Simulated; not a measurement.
Relaxation of [H2Si]+ (intended: bonds Si1–H2, Si1–H3; every atom displaced at random, sigma 0.10 A). Method: frozen-core CCSD(T)/def2-TZVP, unrestricted as run.

Input:
```yaml
crystal:
  periodic: [false, false, false]
  atoms:
    - { symbol: Si, position_ang: [0.1183, 0.5164, 0.107] }
    - { symbol: H, position_ang: [-1.4561, -0.2674, 0.0445] }
    - { symbol: H, position_ang: [1.3379, -0.249, -0.1514] }
basis:
  gaussian: { orbitals: def2-TZVP }
correlation:
  method: ccsd_t
scf:
  omitted_lower_state_checks: [cluster_reference, increment]
total_charge: 1
magnetization:
  spin_polarized: true
  initial_magnetization: 1
relax:
  f_tol: 0.004
  max_steps: 150
  escape_saddle: false
```

Output:

```
[...]
perturbative tasks: 0 of 1456
perturbative tasks: 73 of 1456
perturbative tasks: 146 of 1456
perturbative tasks: 219 of 1456
perturbative tasks: 292 of 1456
perturbative tasks: 365 of 1456
perturbative tasks: 438 of 1456
perturbative tasks: 511 of 1456
perturbative tasks: 584 of 1456
perturbative tasks: 657 of 1456
perturbative tasks: 730 of 1456
perturbative tasks: 803 of 1456
perturbative tasks: 876 of 1456
perturbative tasks: 949 of 1456
perturbative tasks: 1022 of 1456
perturbative tasks: 1095 of 1456
perturbative tasks: 1168 of 1456
perturbative tasks: 1241 of 1456
perturbative tasks: 1314 of 1456
perturbative tasks: 1387 of 1456
perturbative correction -0.05043884 eV, -0.0018535934 hartree
the calculation of the forces begins
relax step   3: F+E_penalty+E_count = -7886.66143874 eV  Δ(F+E_penalty+E_count) = -2.183e-2 eV  max|allowed force component| = 9.430e-2 eV/Å  Δτ_max = 0.0329 Å  (33 SCF iters, accepted)
these checks for a lower state are left out or cut short: starts, cluster_reference, orbital_swaps, neighbouring_geometries, increment
integrals: 0.02 GiB planned
344 factors; integrals over basis functions are off by at most 6.7e-4 eV
mean field: 0.07 GiB planned
mean field -7884.13176880 eV, -289.7364984470 hartree, gradient 2.7e-6 eV, S^2 0.755924; 0 other end points of the search recorded, 0 dependent functions left out
5 core orbitals not correlated
reference -7884.13176880 eV, -289.7364984470 hartree; 3, 2 occupied and 41, 42 virtual orbitals, 344 factors
densities: 0.12 GiB planned
second order -1.90180367 eV of doubles, -0.00000000 eV of singles
coupled cluster: 0.10 GiB planned
cycle   1  -2.29594819 eV  change   -3.9e-1 eV  update   5.0e-2  0.04 s
cycle   2  -2.47207998 eV  change   -1.8e-1 eV  update   2.1e-2  0.03 s
cycle   3  -2.47963540 eV  change   -7.6e-3 eV  update   6.3e-3  0.04 s
cycle   4  -2.48086131 eV  change   -1.2e-3 eV  update   1.9e-3  0.03 s
cycle   5  -2.48083895 eV  change    2.2e-5 eV  update   7.4e-4  0.04 s
cycle   6  -2.48091582 eV  change   -7.7e-5 eV  update   2.4e-4  0.04 s
cycle   7  -2.48101536 eV  change   -1.0e-4 eV  update   7.3e-5  0.03 s
cycle   8  -2.48099990 eV  change    1.5e-5 eV  update   2.4e-5  0.03 s
cycle   9  -2.48099295 eV  change    6.9e-6 eV  update   9.3e-6  0.03 s
cycle  10  -2.48099651 eV  change   -3.6e-6 eV  update   3.0e-6  0.03 s
cycle  11  -2.48099694 eV  change   -4.2e-7 eV  update   9.4e-7  0.03 s
perturbative tasks: 0 of 1456
perturbative tasks: 73 of 1456
perturbative tasks: 146 of 1456
perturbative tasks: 219 of 1456
perturbative tasks: 292 of 1456
perturbative tasks: 365 of 1456
perturbative tasks: 438 of 1456
perturbative tasks: 511 of 1456
perturbative tasks: 584 of 1456
perturbative tasks: 657 of 1456
perturbative tasks: 730 of 1456
perturbative tasks: 803 of 1456
perturbative tasks: 876 of 1456
perturbative tasks: 949 of 1456
perturbative tasks: 1022 of 1456
perturbative tasks: 1095 of 1456
perturbative tasks: 1168 of 1456
perturbative tasks: 1241 of 1456
perturbative tasks: 1314 of 1456
perturbative tasks: 1387 of 1456
perturbative correction -0.05053102 eV, -0.0018569808 hartree
the calculation of the forces begins
relax step   4: F+E_penalty+E_count = -7886.66329676 eV  Δ(F+E_penalty+E_count) = -1.858e-3 eV  max|allowed force component| = 2.562e-2 eV/Å  Δτ_max = 0.0199 Å  (30 SCF iters, accepted)
these checks for a lower state are left out or cut short: starts, cluster_reference, orbital_swaps, neighbouring_geometries, increment
integrals: 0.02 GiB planned
344 factors; integrals over basis functions are off by at most 6.8e-4 eV
mean field: 0.07 GiB planned
mean field -7884.13252359 eV, -289.7365261849 hartree, gradient 1.6e-6 eV, S^2 0.755934; 0 other end points of the search recorded, 0 dependent functions left out
5 core orbitals not correlated
reference -7884.13252359 eV, -289.7365261849 hartree; 3, 2 occupied and 41, 42 virtual orbitals, 344 factors
densities: 0.12 GiB planned
second order -1.90147591 eV of doubles, -0.00000000 eV of singles
coupled cluster: 0.10 GiB planned
cycle   1  -2.29550498 eV  change   -3.9e-1 eV  update   5.0e-2  0.04 s
cycle   2  -2.47149980 eV  change   -1.8e-1 eV  update   2.1e-2  0.03 s
cycle   3  -2.47904116 eV  change   -7.5e-3 eV  update   6.3e-3  0.04 s
cycle   4  -2.48026506 eV  change   -1.2e-3 eV  update   1.9e-3  0.03 s
cycle   5  -2.48024250 eV  change    2.3e-5 eV  update   7.4e-4  0.03 s
cycle   6  -2.48032081 eV  change   -7.8e-5 eV  update   2.4e-4  0.04 s
cycle   7  -2.48042039 eV  change   -1.0e-4 eV  update   7.3e-5  0.03 s
cycle   8  -2.48040476 eV  change    1.6e-5 eV  update   2.4e-5  0.04 s
cycle   9  -2.48039790 eV  change    6.9e-6 eV  update   9.2e-6  0.04 s
cycle  10  -2.48040135 eV  change   -3.4e-6 eV  update   3.0e-6  0.03 s
cycle  11  -2.48040183 eV  change   -4.8e-7 eV  update   9.3e-7  0.03 s
perturbative tasks: 0 of 1456
perturbative tasks: 73 of 1456
perturbative tasks: 146 of 1456
perturbative tasks: 219 of 1456
perturbative tasks: 292 of 1456
perturbative tasks: 365 of 1456
perturbative tasks: 438 of 1456
perturbative tasks: 511 of 1456
perturbative tasks: 584 of 1456
perturbative tasks: 657 of 1456
perturbative tasks: 730 of 1456
perturbative tasks: 803 of 1456
perturbative tasks: 876 of 1456
perturbative tasks: 949 of 1456
perturbative tasks: 1022 of 1456
perturbative tasks: 1095 of 1456
perturbative tasks: 1168 of 1456
perturbative tasks: 1241 of 1456
perturbative tasks: 1314 of 1456
perturbative tasks: 1387 of 1456
perturbative correction -0.05047902 eV, -0.0018550696 hartree
the calculation of the forces begins
relax step   5: F+E_penalty+E_count = -7886.66340444 eV  Δ(F+E_penalty+E_count) = -1.077e-4 eV  max|allowed force component| = 4.178e-4 eV/Å  Δτ_max = 0.0039 Å  (25 SCF iters, accepted)
these checks for a lower state are left out or cut short: cluster_reference, increment
integrals: 0.02 GiB planned
344 factors; integrals over basis functions are off by at most 6.8e-4 eV
mean field: 0.07 GiB planned
mean field evaluation 64: about -7884.1325 eV, gradient 1.8e-4 eV
mean field -7884.13252359 eV, -289.7365261849 hartree, gradient 1.6e-6 eV, S^2 0.755934; 1 other end points of the search recorded, 0 dependent functions left out
5 core orbitals not correlated
reference -7884.13252359 eV, -289.7365261849 hartree; 3, 2 occupied and 41, 42 virtual orbitals, 344 factors
densities: 0.12 GiB planned
second order -1.90147591 eV of doubles, -0.00000000 eV of singles
coupled cluster: 0.10 GiB planned
cycle   1  -2.29550498 eV  change   -3.9e-1 eV  update   5.0e-2  0.04 s
cycle   2  -2.47149980 eV  change   -1.8e-1 eV  update   2.1e-2  0.04 s
cycle   3  -2.47904116 eV  change   -7.5e-3 eV  update   6.3e-3  0.04 s
cycle   4  -2.48026507 eV  change   -1.2e-3 eV  update   1.9e-3  0.03 s
cycle   5  -2.48024250 eV  change    2.3e-5 eV  update   7.4e-4  0.03 s
cycle   6  -2.48032081 eV  change   -7.8e-5 eV  update   2.4e-4  0.04 s
cycle   7  -2.48042039 eV  change   -1.0e-4 eV  update   7.3e-5  0.04 s
cycle   8  -2.48040476 eV  change    1.6e-5 eV  update   2.4e-5  0.04 s
cycle   9  -2.48039791 eV  change    6.9e-6 eV  update   9.2e-6  0.03 s
cycle  10  -2.48040134 eV  change   -3.4e-6 eV  update   3.0e-6  0.04 s
cycle  11  -2.48040183 eV  change   -4.9e-7 eV  update   9.3e-7  0.03 s
perturbative tasks: 0 of 1456
perturbative tasks: 73 of 1456
perturbative tasks: 146 of 1456
perturbative tasks: 219 of 1456
perturbative tasks: 292 of 1456
perturbative tasks: 365 of 1456
perturbative tasks: 438 of 1456
perturbative tasks: 511 of 1456
perturbative tasks: 584 of 1456
perturbative tasks: 657 of 1456
perturbative tasks: 730 of 1456
perturbative tasks: 803 of 1456
perturbative tasks: 876 of 1456
perturbative tasks: 949 of 1456
perturbative tasks: 1022 of 1456
perturbative tasks: 1095 of 1456
perturbative tasks: 1168 of 1456
perturbative tasks: 1241 of 1456
perturbative tasks: 1314 of 1456
perturbative tasks: 1387 of 1456
perturbative correction -0.05047902 eV, -0.0018550696 hartree
the calculation of the forces begins
Total energy: -7886.66340444 eV, -289.8295343407 hartree
Atom 0 at     0.014770     0.482584     0.106852 Å, force    -0.000350    -0.000006     0.000024 eV/Å
Atom 1 at    -1.289382    -0.223366     0.042408 Å, force     0.000418     0.000098    -0.000008 eV/Å
Atom 2 at     1.274711    -0.259218    -0.149161 Å, force    -0.000068    -0.000092    -0.000016 eV/Å
Dipole moment:    -0.000018    -0.000584    -0.000129 e Å
Checks for a lower state left out: cluster_reference, increment
```

Vibrations at the relaxed geometry, end of the output:

```
perturbative tasks: 292 of 1456
perturbative tasks: 365 of 1456
perturbative tasks: 438 of 1456
perturbative tasks: 511 of 1456
perturbative tasks: 584 of 1456
perturbative tasks: 657 of 1456
perturbative tasks: 730 of 1456
perturbative tasks: 803 of 1456
perturbative tasks: 876 of 1456
perturbative tasks: 949 of 1456
perturbative tasks: 1022 of 1456
perturbative tasks: 1095 of 1456
perturbative tasks: 1168 of 1456
perturbative tasks: 1241 of 1456
perturbative tasks: 1314 of 1456
perturbative tasks: 1387 of 1456
perturbative correction -0.05043213 eV, -0.0018533465 hartree
the calculation of the forces begins
Total energy: -7886.66340467 eV, -289.8295343492 hartree
Atom 0 at     0.014770     0.482584     0.106852 Å, force    -0.000353    -0.000007     0.000024 eV/Å
Atom 1 at    -1.289382    -0.223366     0.042408 Å, force     0.000421     0.000100    -0.000008 eV/Å
Atom 2 at     1.274711    -0.259218    -0.149161 Å, force    -0.000067    -0.000093    -0.000016 eV/Å
Dipole moment:    -0.000018    -0.000584    -0.000129 e Å
Vibrations: 908.78 2188.97 2267.20 cm⁻¹, zero-point energy 0.332584 eV
Checks for a lower state left out: cluster_reference, increment
```

Outcome: the intended bonds are there; minimum. <S²> of the reference = 0.76. Bonds are judged by distance (1.2 times the sum of covalent radii, 1.32 for bridging hydrogen, 1.5 where pieces are held stiffly; atoms across a flat four-ring of two O, N, S or halogen bridges, and doubly bridged s-block atoms, are not joined).
